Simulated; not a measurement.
The input, for the program:

```yaml
crystal:
  periodic: [false, false, false]
  atoms:
    - {symbol: Si, position_ang: [0.000000, 0.000000, -0.830022]}
    - {symbol: N, position_ang: [0.000000, 0.000000, -2.386957]}
    - {symbol: H, position_ang: [0.000000, 0.000000, 3.216978]}
basis:
  gaussian: {orbitals: 6-31G}
correlation: {method: fic_nevpt4_sd, electrons: outside_noble_gas, active_space: {window: {electrons: 4, orbitals: 6}}}
scf: {lower_state_search: full}
```

```sh
$ dft run in.yaml --threads 1 --pin off --events-out ev --progress --plain --max-ram 2393MiB
```

The program prints:

```
306 factors; integrals over basis functions are off by at most 1.0e-4 eV
mean field evaluation 1: about -9334.0686 eV, gradient 5.7e1 eV
mean field evaluation 2: about -9334.0723 eV, gradient 5.7e1 eV
mean field evaluation 4: about -9346.2704 eV, gradient 6.2e0 eV
mean field evaluation 8: about -9346.6115 eV, gradient 9.9e-1 eV
mean field evaluation 16: about -9346.5832 eV, gradient 2.7e0 eV
mean field evaluation 32: about -9346.6214 eV, gradient 7.3e-1 eV
mean field evaluation 64: about -9342.6360 eV, gradient 6.7e-4 eV
mean field evaluation 96: about -9345.6864 eV, gradient 2.9e0 eV
mean field evaluation 128: about -9346.6199 eV, gradient 2.1e-1 eV
mean field evaluation 160: about -9346.5684 eV, gradient 1.2e0 eV
mean field evaluation 192: about -9346.6158 eV, gradient 1.1e-3 eV
mean field -9346.62600006 eV, -343.4821701315 hartree, gradient 2.3e-6 eV, S^2 0.000000; 15 other end points of the search recorded, 0 dependent functions left out; unrestricted orbitals would lower it
reference -9346.61584180 eV, -343.4817968223 hartree; 11, 11 occupied and 13, 13 virtual orbitals, 306 factors
state -9353.33879418 eV, -343.7288607653 hartree
state -9353.33879418 eV, -343.7288607653 hartree; corrected -9356.10243568 eV, -343.8304227172 hartree
Total energy: -9356.10243568 eV, -343.8304227172 hartree
```

Ran on 1 thread of Arm Neoverse V1, shared host: 3.2 s wall, 0.18 GiB peak host memory.
